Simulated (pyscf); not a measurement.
PySCF, gas phase, ωB97X-D3(BJ)/def2-SVP geometries.

**Question.** F–CH₂–F + O=Si(OH)–OH -> HO–Si(OH)(OH)–CH(F)–F
Surface: singlet. Broken: C–H. Formed: C–Si, H–O. Give ΔE‡ and ΔE from ωB97M-D3(BJ)/def2-TZVP, relative to the separated reactants.

**Answer.** ΔE‡ = 144.4 kJ/mol, ΔE = -145.7 kJ/mol. Zero-point energy shifts the barrier by -9.4 kJ/mol. It is an addition across a multiple bond or ene-type step, with an imaginary mode of 1608i cm⁻¹. On the reactant side the descent ends in a complex (not fully relaxed), 30.5 kJ/mol under the separated species and 172.6 kJ/mol under the saddle at ωB97X-D3(BJ)/def2-TZVP. At the saddle there is also a short H–Si contact that neither side keeps. One saddle was located; it need not be the lowest between these sides.
